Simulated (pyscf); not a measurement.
`[SiH2]` [singlet] + `[NH3]` → `[NH2][SiH]` [singlet] + `[H][H]`, a four-centre exchange (singlet surface; H–Si, H–N broken, N–Si, H–H formed). PySCF, gas phase, ωB97X-D3(BJ)/def2-SVP geometries. Energies in kJ/mol from the separated reactants.

Small-basis levels: PySCF, no dispersion term, spherical d functions. 

Problem. In single points SVWN5/6-31G* puts the saddle at -56.6 kJ/mol and the reaction energy at -131.9 kJ/mol. Should these be trusted to within a few kcal/mol? Compare with ωB97M-D3(BJ)/def2-TZVP.

Solution. ωB97M-D3(BJ)/def2-TZVP gives ΔE‡ = 15.3 kJ/mol and ΔE = -107.4 kJ/mol. SVWN5/6-31G* lies 71.9 kJ/mol under it in the barrier and 24.5 kJ/mol under it in the reaction energy, so on this step it does not hold to within 12.6 kJ/mol. At SVWN5/6-31G* this geometry lies under one side, so its ΔE‡ may be no barrier of that level. ωB97M-D3(BJ)/def2-TZVP has limits of its own. On the reactant side the descent ends in an adduct with a N–Si contact, 136.5 kJ/mol under the separated species and 147.4 kJ/mol under the saddle at ωB97X-D3(BJ)/def2-TZVP. What is counted as formed (N–Si) is already present as a longer contact in the reactant adduct; forming that adduct is a step of its own. At the saddle there is also a short H–Si contact that neither side keeps. This is the saddle that the search found; another between the same sides may lie lower.
